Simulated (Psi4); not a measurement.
**CH3Al (SMILES C[Al]): TPSS/cc-pVTZ**

Aim: the vertical singlet–triplet gap of CH3Al at TPSS/cc-pVTZ, from 2 runs. 

Program for the calculation: Psi4 1.11.

2 further runs of the same task are left out: 2 that didn't finish.

## 1. The molecule

CH3Al: 5 atoms, total charge 0, spin state singlet. As SMILES, `C[Al]`. Geometry: relaxed at PBE0-D4/def2-TZVP.

Bond lengths: C1–Al2 1.988 Å, C1–H3 1.098 Å, C1–H4 1.098 Å, C1–H5 1.098 Å. Angles: Al2–C1–H3 111.8°, Al2–C1–H4 111.8°, Al2–C1–H5 111.8°, H3–C1–H4 107.1°, H3–C1–H5 107.1°, H4–C1–H5 107.1°.

## 2. Energy and gradient at TPSS/cc-pVTZ

The input, ch3al.xyz:

```xyz
5
CH3Al
C     -0.131220    -0.057510     0.054000
Al     1.572690     0.689240    -0.647230
H     -0.230740    -1.127460    -0.171770
H     -0.205100     0.049890     1.144270
H     -1.005630     0.445840    -0.379270
```

The input, run.py:

```python
import psi4

psi4.set_memory('2200 MB')
psi4.set_num_threads(1)
psi4.core.set_output_file('ch3al.out', False)

with open('ch3al.xyz') as f:
    atoms = ''.join(f.readlines()[2:])
mol = psi4.geometry('0 1\n' + atoms + 'symmetry c1')

psi4.set_options({
    'basis': 'cc-pVTZ',
    'puream': True,
    'e_convergence': 1e-09,
    'd_convergence': 1e-08,
    'scf_type': 'pk',
    'dft_radial_points': 99,
    'dft_spherical_points': 590,
})

e = psi4.gradient("TPSS")
print('gradient / Eh bohr^-1')
print(e.np.round(6))
for k, v in sorted(psi4.core.scalar_variables().items()):
    print(f'{k:45s} {v:18.10f}')
```

Launch:

```bash
$ python run.py
```

ch3al.out:

```text
gradient() will perform analytic gradient computation.

   => Loading Basis Set <=

    Name: CC-PVTZ
    Role: ORBITAL
    Keyword: BASIS

         ---------------------------------------------------------
                                   SCF
                              RKS Reference
                        1 Threads,   2098 MiB Core
         ---------------------------------------------------------

  ==> Geometry <==

    Molecular point group: c1
    Full point group: C1

    Geometry (in Angstrom), charge = 0, multiplicity = 1:

       Center              X                  Y                   Z               Mass
    ------------   -----------------  -----------------  -----------------  -----------------
         C           -1.069351020067    -0.468650500091     0.440082225399    12.000000000000
         AL           0.634558979933     0.278099499909    -0.261147774601    26.981538530000
         H           -1.168871020067    -1.538600500091     0.214312225399     1.007825032230
         H           -1.143231020067    -0.361250500091     1.530352225399     1.007825032230
         H           -1.943761020067     0.034699499909     0.006812225399     1.007825032230

  Running in c1 symmetry.

  Rotational constants: A =      5.36322  B =      0.38906  C =      0.38906 [cm^-1]
  Rotational constants: A = 160785.41816  B =  11663.84711  C =  11663.84285 [MHz]
  Nuclear repulsion =   38.261471693784713

  Charge       = 0
  Multiplicity = 1
  Electrons    = 22
  Nalpha       = 11
  Nbeta        = 11

  ==> Algorithm <==

  SCF Algorithm Type is PK.
  DIIS enabled.
  MOM disabled.
  Fractional occupation disabled.
  Guess Type is SAD.
  Energy threshold   = 1.00e-09
  Density threshold  = 1.00e-08
  Integral threshold = 1.00e-12

  ==> Primary Basis <==

  Basis Set: CC-PVTZ
    Blend: CC-PVTZ
    Number of shells: 40
    Number of basis functions: 106
    Number of Cartesian functions: 119
    Spherical Harmonics?: true
    Max angular momentum: 3

  ==> DFT Potential <==

   => LibXC <=

    Version 7.1.2

   => Composite Functional: TPSS <=

    TPSS Meta-GGA XC Functional

    Deriv               =              1
    GGA                 =           TRUE
    Meta                =           TRUE

    Exchange Hybrid     =          FALSE
    MP2 Hybrid          =          FALSE

   => Exchange Functionals <=

    1.0000   XC_MGGA_X_TPSS

   => Correlation Functionals <=

    1.0000   XC_MGGA_C_TPSS

   => LibXC Density Thresholds  <==

    XC_MGGA_C_TPSS:  1.00E-15
    XC_MGGA_X_TPSS:  1.00E-15

   => Molecular Quadrature <=

    Radial Scheme          =       TREUTLER
    Pruning Scheme         =           NONE
    Nuclear Scheme         =       TREUTLER

    Blocking Scheme        =         OCTREE
    BS radius alpha        =              1
    Pruning alpha          =              1
    Radial Points          =             99
    Spherical Points       =            590
    Total Points           =         279007
    Total Blocks           =           2086
    Max Points             =            256
    Max Functions          =            106
    Weights Tolerance      =       1.00E-15

  ==> Integral Setup <==

  Using in-core PK algorithm.
   Calculation information:
      Number of atoms:                   5
      Number of AO shells:              40
      Number of primitives:            110
      Number of atomic orbitals:       119
      Number of basis functions:       106

      Integral cutoff                 1.00e-12
      Number of threads:                 1

  Performing in-core PK
  Using 32165912 doubles for integral storage.
  We computed 336610 shell quartets total.
  Whereas there are 336610 unique shell quartets.

  ==> DiskJK: Disk-Based J/K Matrices <==

    J tasked:                  Yes
    K tasked:                   No
    wK tasked:                  No
    Memory [MiB]:              963
    Schwarz Cutoff:          1E-12

  Cached 25.0% of DFT collocation blocks in 0.518 [GiB].

  Minimum eigenvalue in the overlap matrix is 1.8720244365E-03.
  Reciprocal condition number of the overlap matrix is 2.7433845833E-04.
    Using symmetric orthogonalization.

  ==> Pre-Iterations <==

  SCF Guess: Superposition of Atomic Densities via on-the-fly atomic UHF (no occupation information).

   -------------------------
    Irrep   Nso     Nmo
   -------------------------
     A        106     106
   -------------------------
    Total     106     106
   -------------------------

  ==> Iterations <==

                        Total Energy        Delta E     RMS |[F,P]|

   @RKS iter SAD:  -281.79689711309328   -2.81797e+02   0.00000e+00
   @RKS iter   1:  -281.92531809020090   -1.28421e-01   8.77128e-03 ADIIS/DIIS
   @RKS iter   2:  -280.49911037879787    1.42621e+00   1.23195e-02 ADIIS/DIIS
   @RKS iter   3:  -282.31730653668501   -1.81820e+00   1.85800e-03 ADIIS/DIIS
   @RKS iter   4:  -282.35015663241830   -3.28501e-02   6.70564e-04 ADIIS/DIIS
   @RKS iter   5:  -282.35365297085292   -3.49634e-03   1.28033e-04 ADIIS/DIIS
   @RKS iter   6:  -282.35372309636159   -7.01255e-05   2.98571e-05 DIIS
   @RKS iter   7:  -282.35373141768275   -8.32132e-06   9.89839e-06 DIIS
   @RKS iter   8:  -282.35373256122102   -1.14354e-06   2.52264e-06 DIIS
   @RKS iter   9:  -282.35373263961765   -7.83966e-08   4.84346e-07 DIIS
   @RKS iter  10:  -282.35373264232783   -2.71018e-09   5.00606e-08 DIIS
   @RKS iter  11:  -282.35373264236011   -3.22871e-11   6.96089e-09 DIIS
  Energy and wave function converged.

  ==> Post-Iterations <==

   Electrons on quadrature grid:
      Ntotal   =   22.0000001619 ; deviation = 1.619e-07

    Orbital Energies [Eh]
    ---------------------

    Doubly Occupied:

       1A    -55.639054     2A     -9.950216     3A     -3.981250
       4A     -2.553575     5A     -2.553575     6A     -2.543666
       7A     -0.621789     8A     -0.351290     9A     -0.351289
      10A     -0.310128    11A     -0.174425

    Virtual:

      12A     -0.074102    13A     -0.074102    14A      0.017228
      15A      0.090629    16A      0.091027    17A      0.091028
      18A      0.149434    19A      0.149434    20A      0.150726
      21A      0.173006    22A      0.173007    23A      0.201561
      24A      0.205067    25A      0.205067    26A      0.311621
      27A      0.313973    28A      0.313975    29A      0.411416
      30A      0.440897    31A      0.440898    32A      0.477895
      33A      0.594398    34A      0.594398    35A      0.634406
      36A      0.691236    37A      0.691236    38A      0.706574
      39A      0.706574    40A      0.720038    41A      0.731413
      42A      0.772806    43A      0.772806    44A      0.808077
      45A      0.873278    46A      0.991343    47A      0.991344
      48A      1.021171    49A      1.021172    50A      1.022728
      51A      1.086824    52A      1.173308    53A      1.173311
      54A      1.181607    55A      1.321938    56A      1.321939
      57A      1.401751    58A      1.401752    59A      1.548223
      60A      1.556167    61A      1.988433    62A      1.988435
      63A      2.215163    64A      2.245993    65A      2.245996
      66A      2.409311    67A      2.709212    68A      2.719129
      69A      2.719131    70A      2.834340    71A      2.922350
      72A      2.922351    73A      3.002672    74A      3.002677
      75A      3.081843    76A      3.081846    77A      3.108105
      78A      3.338841    79A      3.367360    80A      3.448547
      81A      3.448551    82A      3.524205    83A      3.524211
      84A      3.541117    85A      3.775982    86A      3.775986
      87A      3.920740    88A      3.997179    89A      3.997181
      90A      4.122861    91A      4.122864    92A      4.139885
      93A      4.277042    94A      4.521369    95A      4.720012
      96A      4.720016    97A      4.937063    98A      5.095058
      99A      5.139091   100A      5.139097   101A      5.244700
     102A      5.356697   103A      5.356708   104A      5.939970
     105A      5.939975   106A     12.186812

    Final Occupation by Irrep:
              A
    DOCC [    11 ]
    NA   [    11 ]
    NB   [    11 ]

  @RKS Final Energy:  -282.35373264236011

   => Energetics <=

    Nuclear Repulsion Energy =             38.2614716937847135
    One-Electron Energy =                -465.9787872524273666
    Two-Electron Energy =                 170.5379619212994839
    DFT Exchange-Correlation Energy =     -25.1743790050169203
    Empirical Dispersion Energy =           0.0000000000000000
    VV10 Nonlocal Energy =                  0.0000000000000000
    Total Energy =                       -282.3537326423601144

Computation Completed

Properties will be evaluated at   0.000000,   0.000000,   0.000000 [a0]

Properties computed using the SCF density matrix

 Multipole Moments:

 ------------------------------------------------------------------------------------
     Multipole            Electronic (a.u.)      Nuclear  (a.u.)        Total (a.u.)
 ------------------------------------------------------------------------------------

 L = 1.  Multiply by 2.5417464519 to convert [e a0] to [Debye]
 Dipole X            :          4.2898986           -4.5782441           -0.2883455
 Dipole Y            :          1.8800661           -2.0064375           -0.1263714
 Dipole Z            :         -1.7654850            1.8841495            0.1186645
 Magnitude           :                                                    0.3364434

 ------------------------------------------------------------------------------------

	total time  =         54 seconds =       0.90 minutes

         ------------------------------------------------------------
                                   SCF GRAD
         ------------------------------------------------------------

  ==> Geometry <==

    Molecular point group: c1
    Full point group: C1

    Geometry (in Angstrom), charge = 0, multiplicity = 1:

       Center              X                  Y                   Z               Mass
    ------------   -----------------  -----------------  -----------------  -----------------
         C           -1.069351020067    -0.468650500091     0.440082225399    12.000000000000
         AL           0.634558979933     0.278099499909    -0.261147774601    26.981538530000
         H           -1.168871020067    -1.538600500091     0.214312225399     1.007825032230
         H           -1.143231020067    -0.361250500091     1.530352225399     1.007825032230
         H           -1.943761020067     0.034699499909     0.006812225399     1.007825032230

  Nuclear repulsion =   38.261471693784713

  ==> Basis Set <==

  Basis Set: CC-PVTZ
    Blend: CC-PVTZ
    Number of shells: 40
    Number of basis functions: 106
    Number of Cartesian functions: 119
    Spherical Harmonics?: true
    Max angular momentum: 3

  ==> DirectJKGrad: Integral-Direct SCF Gradients <==

    Gradient:                    1
    J tasked:                  Yes
    K tasked:                   No
    wK tasked:                  No
    Integrals threads:           1
    Schwarz Cutoff:          1E-12

  ==> DFT Potential <==

   => LibXC <=

    Version 7.1.2

   => Composite Functional: TPSS <=

    TPSS Meta-GGA XC Functional

    Deriv               =              1
    GGA                 =           TRUE
    Meta                =           TRUE

    Exchange Hybrid     =          FALSE
    MP2 Hybrid          =          FALSE

   => Exchange Functionals <=

    1.0000   XC_MGGA_X_TPSS

   => Correlation Functionals <=

    1.0000   XC_MGGA_C_TPSS

   => LibXC Density Thresholds  <==

    XC_MGGA_C_TPSS:  1.00E-15
    XC_MGGA_X_TPSS:  1.00E-15

   => Molecular Quadrature <=

    Radial Scheme          =       TREUTLER
    Pruning Scheme         =           NONE
    Nuclear Scheme         =       TREUTLER

    Blocking Scheme        =         OCTREE
    BS radius alpha        =              1
    Pruning alpha          =              1
    Radial Points          =             99
    Spherical Points       =            590
    Total Points           =         279007
    Total Blocks           =           2086
    Max Points             =            256
    Max Functions          =            106
    Weights Tolerance      =       1.00E-15

  -Total Gradient:
     Atom            X                  Y                   Z
    ------   -----------------  -----------------  -----------------
       1        0.000419211181     0.000182019783    -0.000174490028
       2       -0.003843043991    -0.001684127685     0.001581561992
       3        0.000747418583     0.001947180107     0.000113789065
       4        0.000706940884     0.000089129332    -0.001960335486
       5        0.001968801602    -0.000534628507     0.000439763657

	total time  =         19 seconds =       0.32 minutes
```

Standard output:

```text
gradient / Eh bohr^-1
[[ 4.190e-04  1.820e-04 -1.740e-04]
 [-3.843e-03 -1.684e-03  1.582e-03]
 [ 7.470e-04  1.947e-03  1.140e-04]
 [ 7.070e-04  8.900e-05 -1.960e-03]
 [ 1.969e-03 -5.350e-04  4.400e-04]]
CURRENT ENERGY                                   -282.3537326424
CURRENT REFERENCE ENERGY                         -282.3537326424
DD SOLVATION ENERGY                                 0.0000000000
DFT FUNCTIONAL TOTAL ENERGY                      -282.3537326424
DFT TOTAL ENERGY                                 -282.3537326424
DFT VV10 ENERGY                                     0.0000000000
DFT XC ENERGY                                     -25.1743790050
GRID ELECTRONS ALPHA                               11.0000000809
GRID ELECTRONS BETA                                11.0000000809
GRID ELECTRONS TOTAL                               22.0000001619
NUCLEAR REPULSION ENERGY                           38.2614716938
ONE-ELECTRON ENERGY                              -465.9787872524
PCM POLARIZATION ENERGY                             0.0000000000
PE ENERGY                                           0.0000000000
SCF ITERATION ENERGY                             -282.3537326424
SCF ITERATIONS                                     11.0000000000
SCF TOTAL ENERGY                                 -282.3537326424
TWO-ELECTRON ENERGY                               170.5379619213
XC GRID RADIAL POINTS                              99.0000000000
XC GRID SPHERICAL POINTS                          590.0000000000
XC GRID TOTAL POINTS                           279007.0000000000
```

Run time: 75 s. Hardware: 1 thread of Intel Xeon Platinum 8259CL at 2.50GHz (Skylake/Cascade Lake), shared host; peak memory 1.2 GiB.

(Part 1 of 2 ends here.)
